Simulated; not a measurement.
The input, for the program:

```yaml
crystal:
  periodic: [false, false, false]
  atoms:
    - {symbol: B, position_ang: [0.000000, -0.104914, 0.052696]}
    - {symbol: H, position_ang: [0.000000, 0.721134, -1.694912]}
    - {symbol: H, position_ang: [0.000000, 0.404159, 1.129704]}
basis:
  gaussian: {orbitals: aug-cc-pVDZ, point_charges: [{charge: -1.00, position_ang: [2.545, 0.572, 0.486]}]}
magnetization: {spin_polarized: false, initial_magnetization: 1}
correlation: {active_space: {ras: {orbitals: [3, 1, 37], electrons: 7, max_holes: 2, max_particles: 2}, fixed_orbitals: true}}
charge: 1
```

```sh
$ dft run in.yaml --threads 1 --pin off --events-out ev --progress --plain --max-ram 2393MiB
```

Question: What does the program do with this input?

Answer: Refused. The input was made wrong on purpose (unknown input key), so the run isn't a sound calculation of what was asked.
```
Error: YAML parse error: error: line 11 column 1: unknown field `charge`, expected one of crystal, accuracy, basis, kpoints, hamiltonian, magnetization, projection, total_charge, correlation, batch, efield, external_charges, scf, relax, neb, saddle, md, ramp, phonons, dielectric, real_time, elastic, magnetic_configurations, gw, evaluate, workflow, output, checkpoint, execution
  --> <input>:11:1
   |
 9 | magnetization: {spin_polarized: false, initial_magnetization: 1}
10 | correlation: {active_space: {ras: {orbitals: [3, 1, 37], electron…
11 | charge: 1
   | ^ unknown field `charge`, expected one of crystal, accuracy, basis, kpoints, hamiltonian, magnetization, projection, total_charge, correlation, batch, efield, external_charges, scf, relax, neb, saddle, md, ramp, phonons, dielectric, real_time, elastic, magnetic_configurations, gw, evaluate, workflow, output, checkpoint, execution
```

Cost: the run behind this (3 atoms in its input) lasted 0.03 s of wall time on one thread of Arm Neoverse V2. The host was shared, so the time is rough. The program was a development build.
